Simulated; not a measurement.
Input for the program: U-r2SCAN/cc-pVTZ on BH, a point of a bond scan (R = 2.466 Å).

Input:
```yaml
crystal:
  periodic: [false, false, false]
  atoms:
    - {symbol: B, position_ang: [-0.00000000, -0.00000000, -0.20550988]}
    - {symbol: H, position_ang: [0.00000000, 0.00000000, 2.26060868]}
basis:
  gaussian:
    orbitals: cc-pVTZ
hamiltonian:
  xc: {name: r2SCAN}
magnetization: {spin_polarized: true, initial_magnetization: 0}
```

The head of its log:

```
WARN dft: RAYON_NUM_THREADS=1 ignored (pool sized by the plan → 1); use --threads N
Functional definition: r2SCAN
integrals: 0.00 GiB planned
272 factors; their error is unknown
mean field: 0.09 GiB planned
mean field evaluation 1: about -682.3078 eV, gradient 1.2e1 eV
mean field evaluation 2: about -669.0473 eV, gradient 2.1e1 eV
```

**Question.** Give the final energy of this run.

**Answer.** -25.1616 hartree. Its determinant has ⟨S²⟩ = 0.52, a mixture of spin states.
